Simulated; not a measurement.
The input, for the program:

```yaml
crystal:
  periodic: [false, false, false]
  atoms:
    - {symbol: Si, position_ang: [0.000000, 0.000000, 0.000000]}
    - {symbol: Cl, position_ang: [0.000000, 0.000000, 2.803000]}
basis:
  gaussian: {orbitals: cc-pVTZ-DK}
magnetization: {spin_polarized: false, initial_magnetization: 1}
correlation: {method: ccsd_t, electrons: valence}
scf: {lower_state_search: full}
```

```sh
$ dft run in.yaml --threads 1 --pin off --events-out ev --progress --plain --max-ram 2393MiB
```

Log:

```
407 factors; integrals over basis functions are off by at most 8.2e-4 eV
mean field evaluation 1: about -20417.6089 eV, gradient 1.8e1 eV
mean field evaluation 2: about -20417.6405 eV, gradient 1.8e1 eV
mean field evaluation 4: about -20419.3596 eV, gradient 1.6e0 eV
mean field evaluation 8: about -20419.3978 eV, gradient 1.5e-1 eV
mean field evaluation 16: about -20417.6086 eV, gradient 1.8e1 eV
mean field evaluation 32: about -20419.3983 eV, gradient 3.3e-6 eV
mean field evaluation 64: about -20417.7088 eV, gradient 6.2e-3 eV
mean field evaluation 96: about -20417.5801 eV, gradient 1.3e0 eV
mean field evaluation 128: about -20417.6407 eV, gradient 1.7e0 eV
mean field evaluation 160: about -20417.6101 eV, gradient 6.1e-1 eV
mean field evaluation 192: about -20419.2828 eV, gradient 1.8e0 eV
mean field evaluation 224: about -20419.3983 eV, gradient 1.4e-3 eV
mean field evaluation 256: about -20417.6896 eV, gradient 1.1e0 eV
mean field evaluation 288: about -20415.8906 eV, gradient 3.6e-1 eV
mean field evaluation 320: about -20416.0087 eV, gradient 2.5e-2 eV
mean field evaluation 352: about -20412.6632 eV, gradient 2.7e1 eV
mean field -20419.39834299 eV, -750.3990483394 hartree, gradient 2.7e-6 eV, S^2 0.750000; 11 other end points of the search recorded, 0 dependent functions left out
mean field evaluation 384: about -20417.9875 eV, gradient 8.0e0 eV
mean field evaluation 416: about -20419.1592 eV, gradient 5.7e0 eV
determinant -20419.39834299 eV, -750.3990483394 hartree, with singles and doubles -20427.38193928 eV, -750.6924400916 hartree
determinant -20417.70883480 eV, -750.3369600587 hartree, with singles and doubles -20425.79890567 eV, -750.6342646798 hartree
determinant -20416.17157510 eV, -750.2804668069 hartree, with singles and doubles -20424.03832066 eV, -750.5695643739 hartree
determinant -20416.00870862 eV, -750.2744815739 hartree, with singles and doubles -20423.98892327 eV, -750.5677490534 hartree
determinant -20415.89842076 eV, -750.2704285701 hartree, with singles and doubles -20424.53106399 eV, -750.5876723571 hartree
10 core orbitals not correlated: weight in the atoms' cores, before any rotation towards them, 1.000 or more for the frozen orbitals, at most 0.000 for the correlated occupied ones
reference -20419.39834299 eV, -750.3990483394 hartree; 6, 5 occupied and 52, 53 virtual orbitals, 407 factors
second order -7.07387776 eV of doubles, -0.07414340 eV of singles
cycle   1  -7.98404017 eV  change   -4.4e-4 eV  update   1.8e-3
cycle   2  -7.98434887 eV  change   -3.1e-4 eV  update   1.1e-3
cycle   3  -7.98386480 eV  change    4.8e-4 eV  update   9.0e-4
cycle   4  -7.98428502 eV  change   -4.2e-4 eV  update   2.3e-4
cycle   5  -7.98445573 eV  change   -1.7e-4 eV  update   1.5e-4
cycle   6  -7.98448471 eV  change   -2.9e-5 eV  update   6.4e-5
cycle   7  -7.98446113 eV  change    2.4e-5 eV  update   3.4e-5
cycle   8  -7.98443605 eV  change    2.5e-5 eV  update   1.3e-5
cycle   9  -7.98442147 eV  change    1.5e-5 eV  update   5.6e-6
cycle  10  -7.98442382 eV  change   -2.3e-6 eV  update   2.8e-6
perturbative correction -0.38730359 eV, -0.0142331444 hartree
Total energy: -20427.77007039 eV, -750.7067036471 hartree
Relativity: scalar
```

Ran on 1 thread of AMD EPYC 9R45, shared host: 4.3 s wall, 0.21 GiB peak host memory.
